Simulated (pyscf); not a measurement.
## Four-centre exchange: H₃C–CH₂–N(SiH₃)–CH₂–CH₃ + H₂O → H₃C–CH₂–N(CH₂–CH₃)–SiH₂–OH + H₂

Gas phase, singlet surface, charge 0. Bonds broken: Si6–H17, O20–H21. Bonds formed: Si6–O20, H17–H21. Single points on ωB97X-D3(BJ)/def2-SVP structures (PySCF, gas phase).

Transition state (Å):

```xyz
22

C     -1.0639     2.0749     0.5656
C     -1.1037     0.8427     1.4707
N     -0.4594    -0.3424     0.9036
C     -1.3639    -1.3129     0.2934
C     -2.0723    -0.8216    -0.9690
Si     1.2125    -0.7332     1.1636
H     -0.0217     2.3670     0.3633
H     -1.5580     1.8878    -0.3990
H     -1.5653     2.9300     1.0483
H     -0.6318     1.0948     2.4341
H     -2.1522     0.5873     1.7072
H     -0.7826    -2.2139     0.0471
H     -2.1236    -1.6310     1.0345
H     -2.7570     0.0147    -0.7583
H     -1.3390    -0.4819    -1.7184
H     -2.6696    -1.6344    -1.4129
H      1.4776     0.9643     1.6778
H      1.2952    -1.9818     0.3218
H      1.7664    -1.1705     2.4774
O      2.6165     0.0556     0.1520
H      2.1993     0.8775     0.8154
H      2.4396     0.1439    -0.7967
```

One imaginary mode, 1245i cm⁻¹; descent along it reached the two sides named.

```json
[
 {"bond": "Si6–H17", "change": "breaks", "reactant side (Å)": "1.497", "saddle": "1.793", "product side": "4.4"},
 {"bond": "O20–H21", "change": "breaks", "reactant side (Å)": "0.965", "saddle": "1.136", "product side": "2.441"},
 {"bond": "Si6–O20", "change": "forms", "reactant side (Å)": "2.9", "saddle": "1.902", "product side": "1.679"},
 {"bond": "H17–H21", "change": "forms", "reactant side (Å)": "2.6", "saddle": "1.128", "product side": "0.762"}
]
```

Electronic energies relative to the separated reactants (kcal/mol):

```tsv
level	barrier	reaction energy	reverse barrier
ωB97X-D3(BJ)/def2-TZVP	31.1	-22.8	53.9
PBE/def2-TZVP	25.8	-21.6	47.4
r²SCAN/def2-TZVP	27.0	-24.1	51.1
B3LYP-D3(BJ)/def2-TZVP	30.9	-23.2	54.1
PBE0-D3(BJ)/def2-TZVP	27.9	-21.5	49.4
M06-2X/def2-TZVP	30.7	-25.2	55.9
ωB97M-D3(BJ)/def2-TZVP	29.9	-22.8	52.7
HF/def2-TZVP	51.0	-20.9	71.9
```

With ωB97M-D3(BJ)/def2-TZVP energies and thermal terms (ideal gas, 1 atm, RRHO with modes under 100 cm⁻¹ raised to 100, one conformer, R ln 2 for chiral ones without a mode under 150 cm⁻¹), in kcal/mol:

```tsv
T (K)	ΔH‡	ΔG‡	ΔH	ΔG
298	28.5	40.4	-25.2	-22.6
600	28.5	52.6	-24.2	-20.3
900	29.1	64.5	-23.3	-18.5
1200	29.9	76.2	-22.6	-17.0
```

This is the saddle that the search found; another between the same sides may lie lower.
